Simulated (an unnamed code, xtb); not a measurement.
Relative energy of two conformers of C3H7F

Structure a: `CCCF`, a singlet. Structure b: `CCCF`, a singlet. Both are isolated molecules in the gas phase, relaxed with B3LYP-D3(BJ)/def2-SVP.

a (Å):

```yaml
atoms:
  - { symbol: C, position_ang: [-1.0416, -2.1084, -2.3713] }
  - { symbol: C, position_ang: [-0.3940, -1.2753, -1.2666] }
  - { symbol: C, position_ang: [-1.0012, -1.5506, 0.0962] }
  - { symbol: F, position_ang: [-0.3874, -0.7786, 1.0651] }
  - { symbol: H, position_ang: [-0.9262, -3.1888, -2.1826] }
  - { symbol: H, position_ang: [-0.5868, -1.8928, -3.3498] }
  - { symbol: H, position_ang: [-2.1213, -1.8998, -2.4542] }
  - { symbol: H, position_ang: [0.6887, -1.4802, -1.2132] }
  - { symbol: H, position_ang: [-0.4990, -0.1987, -1.4836] }
  - { symbol: H, position_ang: [-2.0821, -1.3179, 0.0994] }
  - { symbol: H, position_ang: [-0.8817, -2.6146, 0.3722] }
```

b (Å):

```yaml
atoms:
  - { symbol: C, position_ang: [0.1731, 1.2898, -2.3317] }
  - { symbol: C, position_ang: [-0.7563, 0.5814, -1.3479] }
  - { symbol: C, position_ang: [-1.4954, -0.5901, -1.9666] }
  - { symbol: F, position_ang: [-0.5948, -1.5346, -2.4339] }
  - { symbol: H, position_ang: [-0.3916, 1.7159, -3.1779] }
  - { symbol: H, position_ang: [0.7234, 2.1103, -1.8462] }
  - { symbol: H, position_ang: [0.9073, 0.5810, -2.7432] }
  - { symbol: H, position_ang: [-1.5096, 1.2834, -0.9482] }
  - { symbol: H, position_ang: [-0.1814, 0.2135, -0.4804] }
  - { symbol: H, position_ang: [-2.1553, -1.0800, -1.2291] }
  - { symbol: H, position_ang: [-2.1141, -0.2593, -2.8213] }
```

Problem. Estimate which is lower in electronic energy at CCSD(T)/def2-SVP + ΔMP2/def2-TZVPP, and by roughly how much.

Solution. Too close to call at this level: CCSD(T)/def2-SVP + ΔMP2/def2-TZVPP gives E(b) − E(a) = −0.25 kcal/mol.

How the difference moves with the method:

| level | geometry | E(b) − E(a) (kcal/mol) | departure from the last row (kcal/mol) | job, with rough time for the two |
| --- | --- | --- | --- | --- |
| B3LYP-D3(BJ)/def2-SVP | B3LYP-D3(BJ)/def2-SVP | −0.51 | −0.26 | optimisation, 21 s |
| HF/def2-SVP | B3LYP-D3(BJ)/def2-SVP | −0.41 | −0.16 | part of the CCSD(T) run |
| MP2/def2-SVP | B3LYP-D3(BJ)/def2-SVP | −0.57 | −0.32 | part of the CCSD(T) run |
| CCSD(T)/def2-SVP | B3LYP-D3(BJ)/def2-SVP | −0.56 | −0.31 | single point |
| CCSD(T)/def2-SVP + ΔMP2/def2-TZVPP | B3LYP-D3(BJ)/def2-SVP | −0.25 |  | single point, 22 s |

The largest departure from CCSD(T)/def2-SVP + ΔMP2/def2-TZVPP is that of MP2/def2-SVP, 0.32 kcal/mol. Levels run at GFN2-xTB geometries aren't shown. The last row adds to CCSD(T) the change of the MP2 difference between the two basis sets, here +0.31 kcal/mol.

With harmonic frequencies from B3LYP-D3(BJ)/def2-SVP (ideal gas, rigid rotor, one conformer each, 298.15 K, 1 atm): the zero-point term adds +0.04 kcal/mol; ΔH is −0.28 and ΔG −0.16 kcal/mol.

The correlated steps freeze 4 core orbitals. Mirror images aren't counted in ΔG. Programs: unnamed code; the last row on 1 thread of INTEL(R) XEON(R) PLATINUM 8581C CPU @ 2.10GHz (Emerald Rapids) on a shared host.

Hardware: 14 timed runs behind this (inputs of 11 atoms), on one thread of Intel Xeon Platinum 8581C (Emerald Rapids). The machines were shared with other jobs. The unnamed code was a development build.
